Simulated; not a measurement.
The input, for the program:

```yaml
crystal:
  periodic: [false, false, false]
  atoms:
    - {symbol: C, position_ang: [0.000000, -0.095895, 0.087315]}
    - {symbol: H, position_ang: [0.000000, 0.824125, -2.123926]}
    - {symbol: H, position_ang: [0.000000, 0.318573, 1.083476]}
basis:
  gaussian: {orbitals: cc-pVTZ}
magnetization: {spin_polarized: false, initial_magnetization: 2}
correlation: {method: ccsd_t, electrons: valence}
```

```sh
$ dft run in.yaml --threads 1 --pin off --events-out ev --progress --plain --max-ram 2393MiB
```

Q: Roughly how long does this take on 1 thread of Arm Neoverse V1, shared host, and how much host memory?

A: 5.5 s wall and 0.16 GiB.

```
319 factors; integrals over basis functions are off by at most 1.2e-3 eV
mean field evaluation 1: about -1053.1343 eV, gradient 8.8e0 eV
mean field evaluation 2: about -1053.1351 eV, gradient 8.8e0 eV
mean field evaluation 4: about -1054.7726 eV, gradient 3.3e0 eV
mean field evaluation 8: about -1055.0881 eV, gradient 4.8e-1 eV
mean field evaluation 16: about -1054.2241 eV, gradient 4.6e0 eV
mean field evaluation 32: about -1054.9574 eV, gradient 2.6e-1 eV
mean field evaluation 64: about -1051.9791 eV, gradient 6.7e0 eV
mean field evaluation 96: about -1051.5418 eV, gradient 4.8e-1 eV
mean field evaluation 128: about -1054.9449 eV, gradient 4.4e-3 eV
mean field evaluation 160: about -1051.6363 eV, gradient 5.1e-4 eV
mean field evaluation 192: about -1051.4055 eV, gradient 5.3e0 eV
mean field evaluation 224: about -1051.6363 eV, gradient 2.2e-4 eV
mean field -1055.09137066 eV, -38.7738927051 hartree, gradient 3.4e-6 eV, S^2 2.000000; 8 other end points of the search recorded, 0 dependent functions left out
mean field evaluation 256: about -1055.5740 eV, gradient 2.1e0 eV
mean field evaluation 288: about -1055.1620 eV, gradient 5.5e-1 eV
mean field evaluation 320: about -1055.0762 eV, gradient 1.0e-4 eV
mean field evaluation 352: about -1055.4520 eV, gradient 2.7e-2 eV
mean field evaluation 384: about -1055.6159 eV, gradient 5.1e-2 eV
mean field evaluation 416: about -1055.4512 eV, gradient 5.5e-2 eV
mean field evaluation 448: about -1055.0778 eV, gradient 1.9e-2 eV
determinant -1055.09137066 eV, -38.7738927051 hartree, with singles and doubles -1058.79228670 eV, -38.9098988610 hartree
determinant -1054.94493037 eV, -38.7685111238 hartree, with singles and doubles -1058.60464888 eV, -38.9030032983 hartree
determinant -1051.63631453 eV, -38.6469217343 hartree, with singles and doubles -1055.28914005 eV, -38.7811605962 hartree
determinant -1055.09137066 eV, -38.7738927051 hartree, with singles and doubles -1058.77567862 eV, -38.9092885252 hartree
determinant -1054.94493037 eV, -38.7685111238 hartree, with singles and doubles -1058.53182120 eV, -38.9003269303 hartree
mean field evaluation 480: about -1055.0914 eV, gradient 2.4e-6 eV
unrestricted determinant -1055.61589949 eV, -38.7931687843 hartree, S^2 2.9136
1 core orbitals not correlated: weight in the atoms' cores, before any rotation towards them, 1.000 or more for the frozen orbitals, at most 0.000 for the correlated occupied ones
reference -1055.09137066 eV, -38.7738927051 hartree; 4, 2 occupied and 53, 55 virtual orbitals, 319 factors
second order -2.85675779 eV of doubles, -0.08548520 eV of singles
cycle   1  -3.68430755 eV  change    4.1e-7 eV  update   4.5e-6
cycle   2  -3.68430629 eV  change    1.3e-6 eV  update   4.0e-6
cycle   3  -3.68430446 eV  change    1.8e-6 eV  update   3.1e-6
cycle   4  -3.68430072 eV  change    3.7e-6 eV  update   2.5e-6
cycle   5  -3.68429634 eV  change    4.4e-6 eV  update   1.9e-6
cycle   6  -3.68429187 eV  change    4.5e-6 eV  update   1.4e-6
perturbative correction -0.12053456 eV, -0.0044295634 hartree
Total energy: -1058.89619709 eV, -38.9137174975 hartree
```
